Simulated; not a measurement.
in.yaml

```yaml
crystal:
  periodic: [false, false, false]
  atoms:
    - {symbol: H, position_ang: [-2.071787, 0.049803, 0.000000]}
    - {symbol: H, position_ang: [-0.832787, 0.049803, 0.000000]}
    - {symbol: O, position_ang: [0.157213, 0.049803, 0.000000]}
    - {symbol: H, position_ang: [0.409072, -0.890147, 0.000000]}
basis:
  gaussian: {orbitals: 6-31G}
magnetization: {spin_polarized: false, initial_magnetization: 1}
correlation: {active_space: {window: {electrons: 1, orbitals: 7}}}
output: {forces: true}
```

```sh
$ dft run in.yaml --threads 1 --pin off --events-out ev --progress --plain --max-ram 2393MiB
```

Log:

```
171 factors; integrals over basis functions are off by at most 4.2e-4 eV
mean field evaluation 1: about -2078.4801 eV, gradient 2.9e1 eV
mean field evaluation 2: about -2078.4808 eV, gradient 2.9e1 eV
mean field evaluation 4: about -2080.5929 eV, gradient 2.6e0 eV
mean field evaluation 8: about -2080.6446 eV, gradient 9.1e-2 eV
mean field -2080.64461104 eV, -76.4622791441 hartree, gradient 1.6e-6 eV, S^2 0.750000; 0 other end points of the search recorded, 0 dependent functions left out
reference -2080.64461104 eV, -76.4622791441 hartree; 6, 5 occupied and 9, 10 virtual orbitals, 171 factors
state -2080.64461104 eV, -76.4622791441 hartree
the calculation of the forces begins
Total energy: -2080.64461104 eV, -76.4622791441 hartree
Atom 0 at    -2.071787     0.049803     0.000000 Å, force    -1.463424     0.011587    -0.000000 eV/Å
Atom 1 at    -0.832787     0.049803     0.000000 Å, force     2.426428     0.448104     0.000000 eV/Å
Atom 2 at     0.157213     0.049803     0.000000 Å, force    -1.185539    -1.493117    -0.000000 eV/Å
Atom 3 at     0.409072    -0.890147     0.000000 Å, force     0.222536     1.033426     0.000000 eV/Å
Dipole moment:    -0.345207    -0.430981    -0.000000 e Å
```

Forces (eV/Å):
```
H   -1.463  0.012  0.000
H    2.426  0.448  0.000
O   -1.186 -1.493  0.000
H    0.223  1.033  0.000
```

Ran on 1 thread of Arm Neoverse V1, shared host: 0.15 s wall, 0.13 GiB peak host memory.
